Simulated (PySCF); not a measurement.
**BF2 (SMILES F[B]F): levels of theory compared**

Wanted: a comparison of 4 runs (UHF/STO-3G, UHF/3-21G, UB3LYP/6-31G*, USCS-MP2/cc-pVTZ) of BF2. 

The results are computed with PySCF 2.14.0.

1 further run of the same task is left out (set aside as unsound or not needed).

**1. The molecule**

BF2 has 3 atoms, charge 0, and is taken as a doublet. As SMILES, `F[B]F`. The F1–B2 distance was set to 1.698 Å, away from the relaxed value.

Bond lengths: B2–F3 1.306 Å. A long bond or contact: F1–B2 1.698 Å.

**2. The energy at UHF/STO-3G (run 1)**

input.py

```python
from pyscf import gto

mol = gto.Mole()
mol.atom = 'F 0.583336 -1.429774 0.153609; B 0.279000 0.240500 0.181300; F -0.802900 0.738900 -0.354600'
mol.verbose = 3
mol.spin = 1
mol.max_memory = 1860
mol.basis = 'sto-3g'
mol.build()

mf = mol.UHF()
mf.conv_tol = 1e-10
mf.kernel()
if not mf.converged:
    mf = mf.newton().run(mf.mo_coeff, mf.mo_occ)

e_final = mf.e_tot
print(f'total energy: {e_final:.8f} hartree')
```

On the command line:

```console
$ OMP_NUM_THREADS=1 python input.py
```

The log of the run:

```text
converged SCF energy = -220.394673420167  <S^2> = 0.80360809  2S+1 = 2.0529083
total energy: -220.39467342 hartree
```

It took 0.56 s on 1 thread of Arm Neoverse V2, shared host; peak memory 0.12 GiB.

**3. The energy at UHF/3-21G (run 2)**

calc.py

```python
from pyscf import gto, scf

mol = gto.M(
    atom='''
F      0.583336    -1.429774     0.153609
B      0.279000     0.240500     0.181300
F     -0.802900     0.738900    -0.354600
''',
    spin=1,
    basis='3-21g',
    max_memory=1860,
    verbose=3,
)

mf = scf.UHF(mol)
mf.conv_tol = 1e-10
mf.kernel()
if not mf.converged:
    mf = mf.newton().run(mf.mo_coeff, mf.mo_occ)

e_tot = mf.e_tot
print('E(%s) = %.9f' % ('HF', e_tot))
```

On the command line:

```console
$ OMP_NUM_THREADS=1 python calc.py
```

The log of the run:

```text
converged SCF energy = -222.345049728219  <S^2> = 0.76303574  2S+1 = 2.0129935
E(HF) = -222.345049728
```

Wall time 0.48 s (1 thread of Arm Neoverse V2, shared host); peak memory 0.099 GiB.

Run 3 isn't shown in full; the table further down has it.

**4. The energy at USCS-MP2/cc-pVTZ (run 4)**

run.py

```python
from pyscf import gto, scf, mp

mol = gto.M(
    atom='F 0.583336 -1.429774 0.153609; B 0.279000 0.240500 0.181300; F -0.802900 0.738900 -0.354600',
    max_memory=1860,
    spin=1,
    basis='cc-pvtz',
    verbose=3,
)

calc0 = scf.UHF(mol)
calc0.conv_tol = 1e-10
calc0.kernel()
if not calc0.converged:
    calc0 = calc0.newton().run(calc0.mo_coeff, calc0.mo_occ)

pt = mp.MP2(calc0, frozen=3).run()
energy = calc0.e_tot + 1.2 * pt.e_corr_os + pt.e_corr_ss / 3
print(f'total energy: {energy:.8f} hartree')
```

On the command line:

```console
$ OMP_NUM_THREADS=1 python run.py
```

The log of the run:

```text
converged SCF energy = -223.635169725992  <S^2> = 0.75875871  2S+1 = 2.0087396
E(UMP2) = -224.217385666168  E_corr = -0.582215940176133
E(SCS-UMP2) = -224.199606179611  E_corr = -0.5644364536191
total energy: -224.19960618 hartree
```

Wall time 2.6 s (1 thread of Arm Neoverse V2, shared host); peak memory 0.21 GiB.

**5. All runs side by side**

```
run                                level  integration grid  frozen core orbitals  energy (Eh)  dipole moment (D) of the reference  HOMO energy (eV)  LUMO energy (eV)  wall time
  1                           UHF/STO-3G                 –                     –  -220.394673                                1.22             -8.35              6.87     0.56 s
  2                            UHF/3-21G                 –                     –  -222.345050                                2.11            -12.07              1.21     0.48 s
  3  UB3LYP/6-31G* (spherical functions)                 5                     –  -224.500709                                1.86             -7.57             -3.34      6.3 s
  4                     USCS-MP2/cc-pVTZ                 –                     3  -224.199606                                2.44            -12.67              0.70      2.6 s
```

**6. Outcome**

| quantity | value |
| --- | --- |
| run 4: total energy | -224.19961 Eh |
| run 4: dipole moment (Hartree–Fock density) | 2.44 D |
| run 4: HOMO energy (Hartree–Fock orbitals) (highest over α and β) | -12.67 eV |
| run 4: LUMO energy (Hartree–Fock orbitals) (lowest over α and β) | 0.70 eV |
| run 4: correlation energy (3 core orbitals frozen) | -564.4 mEh |
| run 4: ⟨S²⟩ of the reference determinant | 0.759 |

In words: Over runs 1, 2, 3 the dipole moment (its size) runs from 1.22 D (UHF/STO-3G) to 2.11 D (UHF/3-21G). In run 1 the basis is minimal, so the values are rough. All runs together took 10 s, the longest 6.3 s.
